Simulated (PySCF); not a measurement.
butadiene monoxide, C₄H₆O, SMILES C=C[C@@H]1CO1, point group C1.

Force field and properties: B3LYP/pcSseg-1 (PySCF, grid level 2). Vibrational terms come from second-order perturbation theory with semi-diagonal cubic constants, by steps of ±0.6 along the normal coordinates of each isotopologue. The parent has the commonest isotopes.

Equilibrium geometry (Å):

```csv
atom,x,y,z
C1,-1.9377,0.3696,0.0720
C2,-0.8223,-0.2814,0.3938
C3,0.5100,0.3513,0.4811
C4,1.7447,-0.3936,0.1730
O5,1.3781,-0.1307,1.5228
H6,-2.8953,-0.1402,0.0090
H7,-1.9339,1.4378,-0.1412
H8,-0.8496,-1.3484,0.6172
H9,0.5300,1.4359,0.3555
H10,2.6184,0.1487,-0.1932
H11,1.6794,-1.4383,-0.1365
```

(1) Give the equilibrium and ground-state rotational constants (MHz) of parent; ²H at 11.

(2) How is the parent's vibrational correction B0 − Be made up?

(3) And its quartic centrifugal distortion constants from the harmonic force field?

A mode lies under 250 cm⁻¹, where this perturbation treatment is rough. Internal rotors are held in one well.

## Answers

(1) 
| species | Ae | Be | Ce | A0 | B0 | C0 | Δ0 (u Å²) | harmonic ZPE (cm⁻¹) |
| --- | --- | --- | --- | --- | --- | --- | --- | --- |
| parent | 17565 | 3115.9 | 3025.9 | 17399 | 3097.8 | 3005.6 | -24.042 | 19756 |
| ²H at 11 | 16209 | 3059.6 | 2959.1 | 16058 | 3042 | 2940.1 | -25.715 | 19038 |

Δ0 = Ic − Ia − Ib from the ground-state constants.

(2) 
```json
{"axis": "a", "harmonic": "35.6", "Coriolis": "-62.9", "cubic": "-138", "total (MHz)": "-165"}
{"axis": "b", "harmonic": "3.19", "Coriolis": "-1.27", "cubic": "-20.1", "total (MHz)": "-18.2"}
{"axis": "c", "harmonic": "2.01", "Coriolis": "-2.26", "cubic": "-20.1", "total (MHz)": "-20.3"}
```

(3) Asymmetric top, A reduction, Ir representation: ΔJ = 0.437 kHz, ΔJK = 9.25 kHz, ΔK = 10.9 kHz, δJ = 0.00531 kHz, δK = -11.1 kHz.

Time and hardware: the PySCF run behind this (11 atoms in its input) took 20 min on one thread of Intel Xeon 6975P-C, with a peak memory of 0.62 GiB. The host was shared with other jobs, which can slow a run.
